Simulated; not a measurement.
One change: `OC1(F)COC1` becomes `OC1COC1`.

PBE0-D4/def2-TZVP geometries, multiplicity 1. Each molecule was computed in one conformer, which needn't be the lowest.

| property | `OC1(F)COC1` |
| --- | --- |
| HOMO–LUMO gap (PBE/def2-TZVPP) / eV | 6.05 |
| size of the dipole moment (B3LYP/def2-TZVPP) / D | 1.51 |
| LUMO energy (ωB97M-V/def2-TZVPP) / eV | 2.15 |
| HOMO–LUMO gap (PBE0/def2-TZVPP) / eV | 8.60 |
| HOMO energy (PBE0/def2-TZVPP) / eV | -7.88 |
| HOMO energy (B3LYP/def2-TZVPP) / eV | -7.64 |

Task: Give the same properties after the change, and the shifts. (Best estimate.)

Result: The calculation gave: 
```csv
property,`OC1COC1`,shift
HOMO–LUMO gap (PBE/def2-TZVPP) / eV,5.50,-0.55
size of the dipole moment (B3LYP/def2-TZVPP) / D,2.51,1.00
LUMO energy (ωB97M-V/def2-TZVPP) / eV,2.19,0.04
HOMO–LUMO gap (PBE0/def2-TZVPP) / eV,7.99,-0.61
HOMO energy (PBE0/def2-TZVPP) / eV,-7.27,0.61
HOMO energy (B3LYP/def2-TZVPP) / eV,-7.04,0.60
```

Dipoles are sizes alone; their direction can turn.

B3LYP here is the variant with VWN-RPA as its local correlation; programs differ in this.

Positive LUMOs are unbound, so they and the gaps depend on the basis.

Wall-clock times of runs on species here (11 atoms): PBE0-D4/def2-TZVPP single point (2 runs), 1.3 to 2.6 s each; wB97M-V/def2-TZVPP single point (2 runs), 4.3 to 11 s each; PBE0-D4/def2-TZVP relaxation (2 runs), 14 to 37 s each. They ran on 4 threads of Arm Neoverse V1 or Intel Xeon Platinum 8581C. The hosts were shared with other jobs. The program was a development build.
